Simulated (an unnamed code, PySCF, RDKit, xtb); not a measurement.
# [CH6NO2]+: from the formula to a structure

Task: start from the formula [CH6NO2]+ (charge +1), draw up candidate structures, narrow them down in stages, and characterise the one that lies lowest at 298.15 K.

Plan: many cheap relaxations first (GFN2-xTB), then density-functional screening, relaxation at PBE0-D3(BJ)/def2-SVP, vibrations and a final energy. The numbers are computed, not measured.

7 further runs of the same task are left out: 7 set aside as unsound or not needed.

### Step 1. Possible bonding patterns

A program enumerates the bonding patterns with one Lewis structure each (two rings at most, one unusual centre or charged pair), with their diastereomers. O–O, O–halogen and N–halogen bonds and N–N–N chains are not drawn. That gives 13 candidates.

| label | SMILES | spin |
| --- | --- | --- |
| c124 | C[OH+]NO | singlet |
| c170 | CO[NH2+]O | singlet |
| c242 | [NH3+]C(O)O | singlet |
| c283 | N[C@H](O)[OH2+] | singlet |
| c544 | NOC[OH2+] | singlet |
| c551 | OCN[OH2+] | singlet |
| c629 | CON[OH2+] | singlet |
| c650 | N[OH+]CO | singlet |
| c741 | [NH3+]OCO | singlet |
| c753 | ONC[OH2+] | singlet |
| c794 | C[NH+](O)O | singlet |
| c839 | CN(O)[OH2+] | singlet |
| c906 | OC[NH2+]O | singlet |

Candidates are built by distance geometry, with a force field where one applies, in up to four conformers (letters a to d).

### Step 2. First filter: tight binding

All 24 starts are relaxed the same way. One of them, c242a (enumerated, embedded by distance geometry and MMFF94), in full:

Input file start.xyz:

```xyz
10
c242a
C     -0.026816     0.802004    -0.683850
N     -0.821347     1.271564     0.364225
O      0.837759    -0.158223    -0.263403
O     -0.815380     0.277462    -1.692849
H     -1.359813     0.442482     0.639592
H     -0.258141     1.594919     1.133650
H     -1.499715     1.958334     0.033761
H      0.535012     1.724624    -1.055608
H      1.562492    -0.251791    -0.889751
H     -0.304024     0.200202    -2.480314
```

Launch:

```console
$ xtb start.xyz --gfn 2 --opt --chrg 1
```

The program printed, shortened:

```text
* xtb version 6.7.1
[...]
          :  # basis functions                  22          :
[...]
          :  # electrons                        26          :
[...]
          :  Hamiltonian                  GFN2-xTB          :
[...]
          :  net charge                          1          :
          :  unpaired electrons                  0          :
[...]
   *** convergence criteria satisfied after 9 iterations ***
[...]
   *** GEOMETRY OPTIMIZATION CONVERGED AFTER 11 ITERATIONS ***
[...]
   *** convergence criteria satisfied after 3 iterations ***
[...]
         ::                     SUMMARY                     ::
         :::::::::::::::::::::::::::::::::::::::::::::::::::::
         :: total energy             -15.796033593485 Eh    ::
         :: gradient norm              0.000638154217 Eh/a0 ::
         :: HOMO-LUMO gap              9.488921574165 eV    ::
         ::.................................................::
         :: SCC energy               -15.917345888037 Eh    ::
         :: -> isotropic ES            0.157229942331 Eh    ::
         :: -> anisotropic ES         -0.006962285677 Eh    ::
         :: -> anisotropic XC         -0.000499746629 Eh    ::
         :: -> dispersion             -0.003002732458 Eh    ::
         :: repulsion energy           0.121312294551 Eh    ::
         :: add. restraining           0.000000000000 Eh    ::
         :: total charge               1.000000000000 e     ::
         :::::::::::::::::::::::::::::::::::::::::::::::::::::
[...]
        13        2.0000           -0.6358045             -17.3011 (HOMO)
        14                         -0.2870931              -7.8122 (LUMO)
[...]
          | TOTAL ENERGY              -15.796033593485 Eh   |
          | GRADIENT NORM               0.000638154217 Eh/α |
          | HOMO-LUMO GAP               9.488921574165 eV   |
           -------------------------------------------------
[...]
```

### Step 3. Distinct minima at GFN2-xTB

24 of the 24 relaxations converged; 5 ended on a minimum already found. 19 distinct structures remain:

```
label  start          SMILES after     spin  energy (kcal/mol)           note
c283a  drawn        O.[H]/[O+]=C/N  singlet               -1.9     fell apart
c242a  drawn           [NH3+]C(O)O  singlet                0.0               
c544a  drawn             [NH3+]OCO  singlet               41.9  bonds changed
c906a  drawn             OC[NH2+]O  singlet               42.2               
c551b  drawn            C=[NH+]O.O  singlet               44.7     fell apart
c906b  drawn             OC[NH2+]O  singlet               44.8               
c753c  drawn            C=[NH+]O.O  singlet               45.8     fell apart
c753a  drawn             ONC[OH2+]  singlet               51.8               
c551a  drawn             ONC[OH2+]  singlet               54.3  bonds changed
c794a  drawn            C[NH+](O)O  singlet               59.3               
c650a  drawn              N[OH+]CO  singlet               63.1               
c650b  drawn              N[OH+]CO  singlet               63.7               
c551c  drawn             OCN[OH2+]  singlet               68.3               
c839a  drawn        O.[H]/[O+]=N/C  singlet               69.0     fell apart
c170c  drawn             CO[NH2+]O  singlet               73.4               
c629a  drawn        O.[H]/N=[O+]/C  singlet               79.7     fell apart
c124c  drawn              C[OH+]NO  singlet               82.5               
c124a  drawn              C[OH+]NO  singlet               82.9               
c124b  drawn  [CH3][OH].[NH][OH] ‡  singlet               83.8  loosely bound
```

‡ marks the bonded skeleton alone, with all bonds drawn single: no Lewis structure was assigned that passes a check against the bond lengths.

### Step 4. Second filter: single points

A choice of the minima (the low ones first, few conformers of a pattern, up to a cap) and the lowest that fell apart get a single point at r2SCAN-D4/def2-SVP on the tight-binding geometry, and one at HF/STO-3G for comparison. The lowest singlets are also tried as triplets at the same geometry (label ending in t). The first, c242a:

Input file input.yaml:

```yaml
crystal:
  periodic: [false, false, false]
  atoms:
    - symbol: C
      position_ang: [0.055222, 0.873009, -0.773063]
    - symbol: "N"
      position_ang: [-0.850892, 1.249866, 0.376101]
    - symbol: O
      position_ang: [0.894681, -0.060154, -0.219959]
    - symbol: O
      position_ang: [-0.818983, 0.405325, -1.721505]
    - symbol: H
      position_ang: [-1.339379, 0.380678, 0.650832]
    - symbol: H
      position_ang: [-0.303128, 1.588570, 1.178578]
    - symbol: H
      position_ang: [-1.552069, 1.941663, 0.078979]
    - symbol: H
      position_ang: [0.593967, 1.782873, -1.106919]
    - symbol: H
      position_ang: [1.567117, -0.397434, -0.824756]
    - symbol: H
      position_ang: [-0.396509, 0.097181, -2.532835]
basis:
  gaussian:
    orbitals: def2-SVP
total_charge: 1
hamiltonian:
  xc: {name: r2SCAN}
  dispersion: d4
scf:
  lower_state_search: off
```

Launch:

```console
$ dft run input.yaml --threads 2 --pin off --max-ram 4350MiB --events-out events.jsonl --progress --plain --runs-dir runs
```

The program printed, shortened:

```text
Warning: RAYON_NUM_THREADS=2 ignored (pool sized by the plan → 2); use --threads N
Functional definition: r2SCAN
  name "r2SCAN"
[...]
964 factors; their error is unknown
[...]
mean field -6703.42309198 eV, -246.3462548870 hartree, gradient 9.7e-6 eV, S^2 0.000000; 0 other end points of the search recorded, 0 dependent functions left out
reference -6703.42309998 eV, -246.3462551808 hartree; 17, 17 occupied and 69, 69 virtual orbitals, 964 factors
Total energy: -6703.45022544 eV, -246.3472520233 hartree
Checks for a lower state left out: stability, starts, cluster_reference, orbital_swaps, neighbouring_geometries, increment
```

Run time: 0.8 s. Hardware: 2 threads of Intel Xeon Platinum 8488C (Sapphire Rapids), shared host.

Relative energies in kcal/mol, each column from its lowest structure that stays in one piece:

| label | SMILES | spin | GFN2-xTB | HF/STO-3G | r2SCAN-D4/def2-SVP |
| --- | --- | --- | --- | --- | --- |
| c283a | O.[H]/[O+]=C/N | singlet | -1.9 | 22.5 | -2.7 |
| c242a | [NH3+]C(O)O | singlet | 0.0 | 0.0 | 0.0 |
| c544a | [NH3+]OCO | singlet | 41.9 | 21.7 | 49.4 |
| c906a | OC[NH2+]O | singlet | 42.2 | 31.3 | 50.9 |
| c906b | OC[NH2+]O | singlet | 44.8 | 33.7 | 54.2 |
| c242at | [NH3+]C(O)O | triplet | – | – | 193.5 |
| c544at | [NH3+]OCO | triplet | – | – | 205.8 |
| c906at | OC[NH2+]O | triplet | – | – | 221.3 |

### Step 5. Refinement at PBE0-D3(BJ)/def2-SVP

3 candidates are relaxed at PBE0-D3(BJ)/def2-SVP (chosen among the lowest in one piece). The first, c242a:

Input file input.yaml:

```yaml
crystal:
  periodic: [false, false, false]
  atoms:
    - {symbol: C, position_ang: [0.055222, 0.873009, -0.773063]}
    - {symbol: "N", position_ang: [-0.850892, 1.249866, 0.376101]}
    - {symbol: O, position_ang: [0.894681, -0.060154, -0.219959]}
    - {symbol: O, position_ang: [-0.818983, 0.405325, -1.721505]}
    - {symbol: H, position_ang: [-1.339379, 0.380678, 0.650832]}
    - {symbol: H, position_ang: [-0.303128, 1.588570, 1.178578]}
    - {symbol: H, position_ang: [-1.552069, 1.941663, 0.078979]}
    - {symbol: H, position_ang: [0.593967, 1.782873, -1.106919]}
    - {symbol: H, position_ang: [1.567117, -0.397434, -0.824756]}
    - {symbol: H, position_ang: [-0.396509, 0.097181, -2.532835]}
basis:
  gaussian: {orbitals: def2-SVP}
total_charge: 1
hamiltonian: {xc: {name: PBE0}, dispersion: d3bj}
scf: {lower_state_search: "off"}
relax: {f_tol: 0.003}
```

Launch:

```console
$ dft run input.yaml --threads 2 --pin off --max-ram 4350MiB --events-out events.jsonl --progress --plain --runs-dir runs
```

The program printed, shortened:

```text
Warning: RAYON_NUM_THREADS=2 ignored (pool sized by the plan → 2); use --threads N
[...]
Functional definition: PBE0
  name "PBE0"
[...]
937 factors; integrals over basis functions are off by at most 3.1e-4 eV
[...]
mean field -6699.78776021 eV, -246.2126589086 hartree, gradient 6.5e-6 eV, S^2 0.000000; 0 other end points of the search recorded, 0 dependent functions left out
[...]
Atom 6 at    -1.481972     1.965442     0.096090 Å, force    -0.000120     0.000298    -0.000070 eV/Å
Atom 7 at     0.656830     1.705146    -1.095926 Å, force    -0.000853    -0.001719     0.000610 eV/Å
Atom 8 at     1.730500    -0.074928    -0.487170 Å, force    -0.000134    -0.000073    -0.000032 eV/Å
Atom 9 at    -0.534138     0.024241    -2.498680 Å, force     0.000107    -0.000377    -0.000336 eV/Å
Dipole moment:     0.100972     0.566487     0.539463 e Å
Checks for a lower state left out: stability, starts, cluster_reference, orbital_swaps, neighbouring_geometries, increment
```

It took 20 s on 2 threads of Intel Xeon Platinum 8488C (Sapphire Rapids), shared host.

Energy change by step (eV): 0.0000, -0.0319, -0.0427, -0.0503, -0.0549, -0.0552, -0.0552, -0.0552, -0.0552, -0.0137, -0.0558, -0.0562, -0.0565, -0.0641, -0.0666, -0.0670, -0.0671, -0.0671, -0.0671.

After the run. Bond lengths: C1–N2 1.529 Å, C1–O3 1.353 Å, C1–O4 1.356 Å, N2–H5 1.031 Å, N2–H6 1.027 Å, N2–H7 1.029 Å, C1–H8 1.109 Å, O3–H9 0.966 Å, O4–H10 0.968 Å. Some angles: N2–C1–O3 106.9°, N2–C1–O4 101.0°, O3–C1–O4 114.0°, C1–N2–H5 107.3°, C1–N2–H6 112.5°, C1–N2–H7 111.0°, N2–C1–H8 106.1°, O3–C1–H8 113.2°, O4–C1–H8 114.2°, C1–O3–H9 112.6°.

### Step 6. Ranking at PBE0-D3(BJ)/def2-SVP

```
label     spin  r2SCAN-D4/def2-SVP (kcal/mol)  PBE0-D3(BJ)/def2-SVP, relaxed (kcal/mol)   time
c242a  singlet                            0.0                                       0.0   20 s
c544a  singlet                           49.4                                      50.1  9.3 s
c906a  singlet                           50.9                                      50.2   12 s
```

c242a: Bond lengths: C1–N2 1.529 Å, C1–O3 1.353 Å, C1–O4 1.356 Å, N2–H5 1.031 Å, N2–H6 1.027 Å, N2–H7 1.029 Å, C1–H8 1.109 Å, O3–H9 0.966 Å, O4–H10 0.968 Å. Some angles: N2–C1–O3 106.9°, N2–C1–O4 101.0°, O3–C1–O4 114.0°, C1–N2–H5 107.3°, C1–N2–H6 112.5°, C1–N2–H7 111.0°, N2–C1–H8 106.1°, O3–C1–H8 113.2°, O4–C1–H8 114.2°, C1–O3–H9 112.6°.

c544a: Bond lengths: C1–O3 1.455 Å, N2–O3 1.378 Å, C1–O4 1.364 Å, N2–H5 1.035 Å, N2–H6 1.030 Å, C1–H7 1.103 Å, C1–H8 1.099 Å, O4–H9 0.968 Å, N2–H10 1.044 Å. Some angles: C1–O3–N2 108.9°, O3–C1–O4 109.6°, O3–C1–H7 108.6°, O3–C1–H8 102.4°, O4–C1–H7 108.9°, O4–C1–H8 116.1°, O3–N2–H5 112.1°, O3–N2–H6 107.5°, O3–N2–H10 108.3°, C1–O4–H9 111.7°.

c906a: Bond lengths: C1–N2 1.498 Å, C1–O3 1.369 Å, N2–O4 1.373 Å, O3–H5 0.966 Å, C1–H6 1.106 Å, C1–H7 1.103 Å, N2–H8 1.031 Å, N2–H9 1.036 Å, O4–H10 0.980 Å. Some angles: C1–N2–O4 112.3°, N2–C1–O3 102.7°, C1–N2–H8 111.3°, C1–N2–H9 109.5°, O4–N2–H8 106.1°, O4–N2–H9 110.0°, N2–C1–H6 106.3°, N2–C1–H7 106.5°, O3–C1–H6 114.8°, O3–C1–H7 115.0°.

### Step 7. Are they minima? Harmonic frequencies

The lowest few in one piece go on as finalists. Harmonic vibrations at PBE0-D3(BJ)/def2-SVP test each finalist and give the zero-point energy and the thermal terms. The first, c242a:

Input file input.yaml:

```yaml
crystal:
  periodic: [false, false, false]
  atoms:
    - {symbol: C, position_ang: [0.042969, 0.817104, -0.842651]}
    - {symbol: N, position_ang: [-0.816988, 1.223919, 0.354463]}
    - {symbol: O, position_ang: [0.780803, -0.248516, -0.453660]}
    - {symbol: O, position_ang: [-0.911282, 0.521924, -1.759445]}
    - {symbol: H, position_ang: [-1.363252, 0.395852, 0.636107]}
    - {symbol: H, position_ang: [-0.253443, 1.531394, 1.156325]}
    - {symbol: H, position_ang: [-1.481972, 1.965442, 0.096090]}
    - {symbol: H, position_ang: [0.656830, 1.705146, -1.095926]}
    - {symbol: H, position_ang: [1.730500, -0.074928, -0.487170]}
    - {symbol: H, position_ang: [-0.534138, 0.024241, -2.498680]}
basis:
  gaussian:
    orbitals: def2-SVP
phonons: {}
hamiltonian:
  xc: {name: PBE0}
  dispersion: d3bj
total_charge: 1
scf:
  lower_state_search: off
```

Launch:

```console
$ dft run input.yaml --threads 2 --pin off --max-ram 4350MiB --events-out events.jsonl --progress --plain --runs-dir runs
```

The program printed, shortened:

```text
Warning: RAYON_NUM_THREADS=2 ignored (pool sized by the plan → 2); use --threads N
Functional definition: PBE0
  name "PBE0"
[...]
937 factors; integrals over basis functions are off by at most 3.3e-4 eV
[...]
mean field -6699.85453082 eV, -246.2151126831 hartree, gradient 7.7e-6 eV, S^2 0.000000; 0 other end points of the search recorded, 0 dependent functions left out
[...]
Atom 9 at    -0.534138     0.024241    -2.498680 Å, force     0.000090    -0.000371    -0.000338 eV/Å
Dipole moment:     0.100971     0.566486     0.539465 e Å
Vibrations: 171.94 209.39 243.02 423.10 510.96 607.99 810.10 1006.08 1017.13 1123.72 1237.61 1273.58 1306.47 1415.14 1464.55 1483.42 1590.34 1606.20 3048.61 3410.66 3510.78 3544.05 3850.44 3865.04 cm⁻¹, zero-point energy 2.400975 eV
Checks for a lower state left out: stability, starts, cluster_reference, orbital_swaps, neighbouring_geometries, increment
```

Wall time 51 s (2 threads of Intel Xeon Platinum 8488C (Sapphire Rapids), shared host).

### Step 8. Thermal terms of the finalists

At 298.15 K and 1 atm, ideal gas, rigid rotor and harmonic oscillator:

```
label       SMILES     spin  point group  lowest mode (cm⁻¹)  zero-point (kcal/mol)  G − E (kcal/mol)
c242a  [NH3+]C(O)O  singlet           C1                 172                   55.4              37.7
c544a    [NH3+]OCO  singlet           C1                 206                   56.0              38.6
c906a    OC[NH2+]O  singlet           C1                 178                   55.9              38.4
```

Chiral structures get −RT ln 2 for their mirror image.

### Step 9. The final energy

Each finalist gets a single point at CCSD(T)/def2-TZVP.

c242a, CCSD(T)/def2-TZVP:

Input file input.yaml:

```yaml
crystal:
  periodic: [false, false, false]
  atoms:
    - symbol: C
      position_ang: [0.042969, 0.817104, -0.842651]
    - symbol: N
      position_ang: [-0.816988, 1.223919, 0.354463]
    - symbol: O
      position_ang: [0.780803, -0.248516, -0.453660]
    - symbol: O
      position_ang: [-0.911282, 0.521924, -1.759445]
    - symbol: H
      position_ang: [-1.363252, 0.395852, 0.636107]
    - symbol: H
      position_ang: [-0.253443, 1.531394, 1.156325]
    - symbol: H
      position_ang: [-1.481972, 1.965442, 0.096090]
    - symbol: H
      position_ang: [0.656830, 1.705146, -1.095926]
    - symbol: H
      position_ang: [1.730500, -0.074928, -0.487170]
    - symbol: H
      position_ang: [-0.534138, 0.024241, -2.498680]
basis:
  gaussian: {orbitals: def2-TZVP}
total_charge: 1
correlation: {method: ccsd_t, frozen_orbitals: {O: 1, H: 0, "N": 1, C: 1}}
```

Launch:

```console
$ dft run input.yaml --threads 2 --pin off --max-ram 4350MiB --events-out events.jsonl --progress --plain --runs-dir runs
```

The program printed, shortened:

```text
Warning: RAYON_NUM_THREADS=2 ignored (pool sized by the plan → 2); use --threads N
Functional definition: HF
  name "HF"
[...]
1122 factors; integrals over basis functions are off by at most 1.3e-3 eV
[...]
mean field -6677.97700791 eV, -245.4111285453 hartree, gradient 2.6e-6 eV, S^2 0.000000; 0 other end points of the search recorded, 0 dependent functions left out
4 core orbitals not correlated: weight in the atoms' cores, before any rotation towards them, 1.000 or more for the frozen orbitals, at most 0.000 for the correlated occupied ones
reference -6677.97700791 eV, -245.4111285453 hartree; 13, 13 occupied and 143, 143 virtual orbitals, 1122 factors
second order -22.93233344 eV of doubles, -0.00000000 eV of singles
cycle   1  -23.01771374 eV  change   -8.5e-2 eV  update   8.7e-2
[...]
cycle   9  -23.59426125 eV  change   -3.3e-6 eV  update   1.4e-5
perturbative correction -0.82340765 eV, -0.0302596731 hartree
Total energy: -6702.39467681 eV, -246.3084613264 hartree
```

It took 22 s on 2 threads of Intel Xeon Platinum 8488C (Sapphire Rapids), shared host; peak memory 1.4 GiB.

### Step 10. c544a at CCSD(T)/def2-TZVP

Input file input.yaml:

```yaml
crystal:
  periodic: [false, false, false]
  atoms:
    - {symbol: C, position_ang: [0.012225, -0.927696, 0.229123]}
    - {symbol: "N", position_ang: [-1.587951, -2.173207, 1.325978]}
    - {symbol: O, position_ang: [-0.283458, -1.735371, 1.402401]}
    - {symbol: O, position_ang: [-0.393969, -1.585636, -0.894803]}
    - {symbol: H, position_ang: [-2.257508, -1.464790, 1.674898]}
    - {symbol: H, position_ang: [-1.664551, -3.021466, 1.905366]}
    - {symbol: H, position_ang: [-0.541961, 0.022378, 0.306674]}
    - {symbol: H, position_ang: [1.093628, -0.757770, 0.325890]}
    - {symbol: H, position_ang: [0.306091, -2.150151, -1.252463]}
    - {symbol: H, position_ang: [-1.800047, -2.401571, 0.329270]}
basis:
  gaussian: {orbitals: def2-TZVP}
total_charge: 1
correlation: {method: ccsd_t, frozen_orbitals: {O: 1, H: 0, "N": 1, C: 1}}
```

Launch:

```console
$ dft run input.yaml --threads 2 --pin off --max-ram 4350MiB --events-out events.jsonl --progress --plain --runs-dir runs
```

The program printed, shortened:

```text
Warning: RAYON_NUM_THREADS=2 ignored (pool sized by the plan → 2); use --threads N
Functional definition: HF
  name "HF"
[...]
1118 factors; integrals over basis functions are off by at most 1.2e-3 eV
[...]
mean field -6675.72571916 eV, -245.3283952097 hartree, gradient 2.8e-6 eV, S^2 0.000000; 0 other end points of the search recorded, 0 dependent functions left out
4 core orbitals not correlated: weight in the atoms' cores, before any rotation towards them, 1.000 or more for the frozen orbitals, at most 0.000 for the correlated occupied ones
reference -6675.72571916 eV, -245.3283952097 hartree; 13, 13 occupied and 143, 143 virtual orbitals, 1118 factors
second order -22.94987929 eV of doubles, -0.00000000 eV of singles
cycle   1  -23.05714977 eV  change   -1.1e-1 eV  update   9.1e-2
[...]
cycle   9  -23.68939188 eV  change   -9.5e-6 eV  update   2.1e-5
perturbative correction -0.85255958 eV, -0.0313309867 hartree
Total energy: -6700.26767062 eV, -246.2302952907 hartree
```

It took 22 s on 2 threads of Intel Xeon Platinum 8488C (Sapphire Rapids), shared host; peak memory 1.4 GiB.

### Step 11. Free energies and the winner

Energies in kcal/mol from c242a; G adds the thermal terms to the CCSD(T)/def2-TZVP energy. The columns left of the relaxed level are at the tight-binding geometries.

```
label       SMILES     spin  GFN2-xTB  HF/STO-3G  r2SCAN-D4/def2-SVP  PBE0-D3(BJ)/def2-SVP  HF/def2-TZVP  MP2/def2-TZVP  CCSD(T)/def2-TZVP     G  share at equilibrium     T1
c242a  [NH3+]C(O)O  singlet       0.0        0.0                 0.0                   0.0           0.0            0.0                0.0   0.0               100.0 %  0.010
c544a    [NH3+]OCO  singlet      41.9       21.7                49.4                  50.1          51.9           51.5               49.0  50.0               < 0.1 %  0.011
c906a    OC[NH2+]O  singlet      42.2       31.3                50.9                  50.2          51.6           51.6               49.5  50.2               < 0.1 %  0.010
```

Lowest found: c242a, `[NH3+]C(O)O`, a singlet of point group C1. Bond lengths: C1–N2 1.529 Å, C1–O3 1.353 Å, C1–O4 1.356 Å, N2–H5 1.031 Å, N2–H6 1.027 Å, N2–H7 1.029 Å, C1–H8 1.109 Å, O3–H9 0.966 Å, O4–H10 0.968 Å. Some angles: N2–C1–O3 106.9°, N2–C1–O4 101.0°, O3–C1–O4 114.0°, C1–N2–H5 107.3°, C1–N2–H6 112.5°, C1–N2–H7 111.0°, N2–C1–H8 106.1°, O3–C1–H8 113.2°, O4–C1–H8 114.2°, C1–O3–H9 112.6°.

```xyz
10

C     0.0430    0.8171   -0.8427
N    -0.8170    1.2239    0.3545
O     0.7808   -0.2485   -0.4537
O    -0.9113    0.5219   -1.7594
H    -1.3633    0.3959    0.6361
H    -0.2534    1.5314    1.1563
H    -1.4820    1.9654    0.0961
H     0.6568    1.7051   -1.0959
H     1.7305   -0.0749   -0.4872
H    -0.5341    0.0242   -2.4987
```

(Continued in part 2 of 2.)
